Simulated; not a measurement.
## 2H-SiC: elastic constant C66 by level of theory

No measured value is used here.

```json
[
 {"level (code)": "LDA", "value (GPa)": "203", "cell (Å³/atom)": "10.14"},
 {"level (code)": "PBE", "value (GPa)": "196", "cell (Å³/atom)": "10.50"},
 {"level (code)": "PBEsol", "value (GPa)": "196", "cell (Å³/atom)": "10.34"},
 {"level (code)": "r²SCAN", "value (GPa)": "___", "cell (Å³/atom)": "10.34"}
]
```

Q: Fill in the missing entries.

A: 
- r²SCAN, value (GPa): 213

Each level is taken at its own relaxed cell. Cutoffs differ between the levels. The program's density-functional and Hartree–Fock values are scalar-relativistic unless marked +SOC, with PAW data made under PBE.
